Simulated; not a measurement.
Gas-phase electronic energies from the program, PBE0-D4/def2-TZVP geometries. CCSD(T)/CBS adds triple-zeta CCSD(T) − MP2 to the extrapolated MP2 energy (def2 sets, frozen cores). This one scheme is used for every species. DFT in def2-TZVPP. Each species was taken in one conformer, which may not be the lowest.

`C=C(S)OC` + CH₄ → `C=C(C)OC` + H₂S  (formal exchange of groups at a C–S bond)

CCSD(T)/CBS gives -3.7 kcal/mol.

Task: Another level gave -2.9 kcal/mol. Which?
A. HF/def2-TZVPP
B. CCSD/def2-TZVPP
C. PBE0-D4/def2-TZVPP
D. PBE/def2-TZVPP

Result: C. PBE0-D4 -2.9, HF/def2-TZVPP -6.1, PBE -1.9, CCSD/def2-TZVPP -4.9 kcal/mol.

Largest T1 diagnostic among the species: 0.012.

In def2-TZVPP, CCSD(T) changes the Hartree–Fock value by +2.0 kcal/mol (the triples alone add +0.8 kcal/mol) and MP2 changes it by +3.2 kcal/mol. From PBE to PBE0 (25 % exact exchange), in def2-TZVPP and without D4, ΔE moves by −1.2 kcal/mol.

CCSD(T)/CBS has its own doubt, a few kJ/mol and more with outer-core shells, so smaller differences from it don't rank the levels.

Wall-clock times of runs on species here (3 to 13 atoms): PBE0-D4/def2-TZVPP single point (4 runs), 0.25 to 2.6 s each; CCSD(T)/def2-TZVPP single point (4 runs), 0.3 s to 3.3 min each. They ran on 2 to 4 threads of Arm Neoverse V1 or Arm Neoverse V2 (where recorded). Some hosts were shared, so the times are rough. The program was a development build.
